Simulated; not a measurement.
The input (input.yaml):

```yaml
crystal:
  periodic: [false, false, false]
  atoms:
    - { symbol: B, position_ang: [0.0, 0.0, 0.0] }
    - { symbol: H, position_ang: [0.0, 0.0, 1.44] }
    - { symbol: "N", position_ang: [1.3423, 0.0, -0.775] }
    - { symbol: H, position_ang: [1.8089, -0.9179, -1.0268] }
    - { symbol: H, position_ang: [1.7937, 0.9179, -1.0532] }
    - { symbol: H, position_ang: [-1.0305, 0.0, -0.595] }
    - { symbol: C, position_ang: [0.0, 0.0, 2.85] }
    - { symbol: H, position_ang: [-0.5653, -0.8805, 3.2205] }
    - { symbol: H, position_ang: [1.0452, -0.0494, 3.2205] }
    - { symbol: H, position_ang: [-0.4798, 0.9298, 3.2205] }
magnetization:
  spin_polarized: true
  initial_magnetization: 1
basis:
  gaussian: { orbitals: def2-SVP }
hamiltonian:
  xc: { name: BHLYP }
relax:
  f_tol: 0.15
  max_steps: 25
  restrain:
    - { distance: [1, 6], at: 2.31, k: 30.0 }
    - { distance: [0, 1], at: 1.19, k: 30.0 }
```

Run as:

```bash
$ dft run input.yaml --threads 2 --pin off --max-ram 3072MiB --backend cpu --events-out ev --progress --plain --runs-dir out
```

Hardware: 2 threads of Arm Neoverse V2, on a shared host.

Q: Roughly how long does this run take, and how much memory?

A: 20 s, with a peak of 0.19 GiB, for 10 ionic steps.
